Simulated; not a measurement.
Program: an electronic-structure code.

The input (input.yaml):

```yaml
crystal:
  periodic: [false, false, false]
  atoms:
    - { symbol: F, position_ang: [-2.185114, 0.162932, 0.091198] }
    - { symbol: Si, position_ang: [-0.778766, -0.248764, -0.64175] }
    - { symbol: Al, position_ang: [1.116962, 0.301964, 0.832548] }
    - { symbol: H, position_ang: [-0.851908, -1.710027, -0.968618] }
    - { symbol: H, position_ang: [-0.722992, 0.479205, -1.951626] }
    - { symbol: H, position_ang: [0.88742, 0.963623, 2.260763] }
    - { symbol: H, position_ang: [2.595698, -0.017033, 0.331784] }
basis:
  gaussian: { orbitals: def2-SVP }
hamiltonian:
  xc: pbe0
neb:
  order_check: false
  images: 7
  f_tol: 0.05
  max_iterations: 8
  max_displacement: 0.02
  optimiser: lbfgs
  final_atoms:
    - { symbol: F, position: [-2.18509287, 0.14786914, 0.09811621] }
    - { symbol: Si, position: [-0.77818973, -0.24861166, -0.64232147] }
    - { symbol: Al, position: [1.11755772, 0.30331871, 0.83189356] }
    - { symbol: H, position: [-0.84336997, -1.70794982, -0.98186572] }
    - { symbol: H, position: [-0.73090215, 0.49121406, -1.94555845] }
    - { symbol: H, position: [2.59766332, 0.00572223, 0.32293036] }
    - { symbol: H, position: [0.88363368, 0.94033733, 2.2711045] }
  initial_path: idpp
```

Command:

```bash
$ dft run input.yaml --threads 1 --pin off --max-ram 2048MiB --backend cpu --events-out ev --progress --plain --runs-dir out
```

Question: What does the program answer?

Answer: The program refused the input.

```
Error: 7 input errors — fix all and re-run
  1. invalid value for `neb.final_atoms`: atom 0 takes position alone, and under basis.gaussian position_ang alone
  2. invalid value for `neb.final_atoms`: atom 1 takes position alone, and under basis.gaussian position_ang alone
  3. invalid value for `neb.final_atoms`: atom 2 takes position alone, and under basis.gaussian position_ang alone
  4. invalid value for `neb.final_atoms`: atom 3 takes position alone, and under basis.gaussian position_ang alone
  5. invalid value for `neb.final_atoms`: atom 4 takes position alone, and under basis.gaussian position_ang alone
  6. invalid value for `neb.final_atoms`: atom 5 takes position alone, and under basis.gaussian position_ang alone
  7. invalid value for `neb.final_atoms`: atom 6 takes position alone, and under basis.gaussian position_ang alone
```

Cost: the PBE0/def2-SVP path search behind this (7 atoms in its input) lasted 0.07 s of wall time on one thread of Intel Xeon at 2.5 GHz (Skylake/Cascade Lake). The host was shared, so the time is rough. The program was a development build.
